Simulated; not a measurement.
## A barrier at the coupled-cluster level

Start structure (CH₆SSi, closed shell), relaxed at PBE0-D4/def2-TZVP:

| atom | x (Å) | y (Å) | z (Å) |
| --- | --- | --- | --- |
| Si1 | -0.7547 | -0.4100 | 0.7684 |
| C2 | 1.0327 | -0.9713 | 0.3342 |
| H3 | -1.5533 | 0.6836 | -1.9614 |
| S4 | -0.7723 | 1.2542 | -1.0248 |
| H5 | -0.3528 | 0.8316 | 1.5746 |
| H6 | 1.0399 | -1.7015 | -0.4795 |
| H7 | 1.4009 | -1.4974 | 1.2240 |
| H8 | 1.7489 | -0.1781 | 0.1091 |
| H9 | -1.7893 | 1.9889 | -0.5445 |

The step: CH₄Si ([CH3][SiH]) + H₂S → CH₆SSi ([CH3][SiH2][SH]); bonds formed: Si1–H3; dative contacts that become bonds: Si1–S4; bonds broken: H3–S4. Computed with an electronic-structure code (basis: def2-TZVPP and def2-QZVPP); correlated methods freeze the cores. Extrapolation: Hartree–Fock as exp(−7.88 √X), correlation as X^−2.97. Energies below are by CCSD(T) at an estimated basis limit (MP2 extrapolated from triple and quadruple zeta, plus CCSD(T) − MP2 in triple zeta).

(1) What are the electronic barrier and the energy of the step, from the start structure to the end structure? (Judge from chemistry; the value comes from the calculation.)

T1 diagnostic: at most 0.016. The restricted Hartree–Fock reference is unstable towards an unrestricted one at one or more of these structures.

Results:

(1) Computed: Barrier 43.6 kJ/mol; step energy -243.5 kJ/mol (downhill); reverse barrier, their difference, 287.1 kJ/mol. Barrier and step energy count from the start structure, the reverse barrier from the end structure.

The saddle point: One imaginary mode of 359i cm⁻¹.
| pair | start (Å) | saddle (Å) | end (Å) |
| --- | --- | --- | --- |
| Si1–H3 | 3.05 | 1.78 | 1.49 |
| Si1–S4 | 2.45 | 2.59 | 2.14 |
| H3–S4 | 1.35 | 1.49 | 3.00 |

Zero-point energy (harmonic, PBE0-D4): ZPE is 163.4 kJ/mol at the start and 154.9 kJ/mol at the saddle, so the barrier goes from 43.6 to 35.0 kJ/mol.

First-order rate constant out of the start structure at 498 K by transition-state theory, with harmonic vibrational free energies alone and no tunnelling: ΔA‡ = 37.6 kJ/mol, so k = (kB T/h) exp(−ΔA‡/kB T) ≈ 10^9 s⁻¹ (an order of magnitude at best: rotation, the number of equivalent paths and anharmonicity are left out).

Losses and insertions of silylenes and their heavier kin drive the gas-phase chemistry of silicon and germanium vapour deposition.

Labels in which every atom is bracketed show which atoms are joined, not bond orders.

For scale, one of the runs: CCSD(T)/def2-TZVPP, 199 basis functions, launched by `dft run in.yaml --threads 2 --pin off --events-out ev --progress --plain --max-ram 4352MiB`. Hardware: 2 CPU threads of an Arm Neoverse V2, shared host. Wall time 37 s; peak host memory 2.2 GiB.
